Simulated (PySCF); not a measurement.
Choosing a molecule for a target property.

Species are written as SMILES; each is one conformer at its optimised geometry, gas phase, non-relativistic unless stated; the electronic structure was computed with PySCF and density fitting.

The conformers computed, where there is a choice (atom-mapped SMILES and torsion angles):
- `[H]/[N:1]=[CH:2]\[CH2:3][CH2:4][C:5](=[O:6])[OH:7]`: N1–C2–C3–C4 -117°, C2–C3–C4–C5 70°, C3–C4–C5–O6 36°, H–O7–C5–C4 -179°
- `[CH3:1][O:2][CH:3]([C:4]#[N:5])[O:6][CH3:7]`: C1–O2–C3–C4 -173°, O2–C3–O6–C7 -174°

Question: Wanted: lowest triplet excitation (Tamm–Dancoff) above 4 eV (TDA CAM-B3LYP/def2-SVPD) and dipole moment below 4.3 D (CAM-B3LYP/def2-SVPD), at GFN2-xTB geometries. Which candidate meets both?
A. `C(#N)C=C`
B. `C[SiH](C)C#P`
C. `COC(C#N)OC`
D. `[H]/N=C\CCC(=O)O`

Answer: D. Computed values:
| species | lowest triplet excitation (Tamm–Dancoff) | dipole moment |
| --- | --- | --- |
| C[SiH](C)C#P | 3.10 eV | 0.91 D |
| C(#N)C=C | 3.78 eV | 4.05 D |
| [H]/N=C\CCC(=O)O | 4.37 eV | 3.07 D |
| COC(C#N)OC | 6.40 eV | 4.47 D |

Question: Wanted: HOMO–LUMO gap below 9.4 eV (CAM-B3LYP/def2-SVPD) and smallest rotational constant below 1.5 GHz (GFN2-xTB), at GFN2-xTB geometries. Which candidate meets both?
A. `C[SiH](C)C#P`
B. `COC(C#N)OC`
C. `C(#N)C=C`
D. `[H]/N=C\CCC(=O)O`

Answer: A. Computed values:
```
         species  HOMO–LUMO gap  smallest rotational constant
    C[SiH](C)C#P        8.54 eV                     1.299 GHz
        C(#N)C=C        9.22 eV                     4.618 GHz
[H]/N=C\CCC(=O)O        9.50 eV                     1.573 GHz
      COC(C#N)OC       10.97 eV                     1.453 GHz
```

Time and hardware: 4 timed runs behind this (TDDFT CAM-B3LYP/def2-SVPD; inputs of 7 to 14 atoms) needed 5.4 to 77 s of wall time each, on one thread of AMD EPYC 7B13 or Arm Neoverse N1 (where recorded). Some hosts were shared with other jobs, which can slow a run.
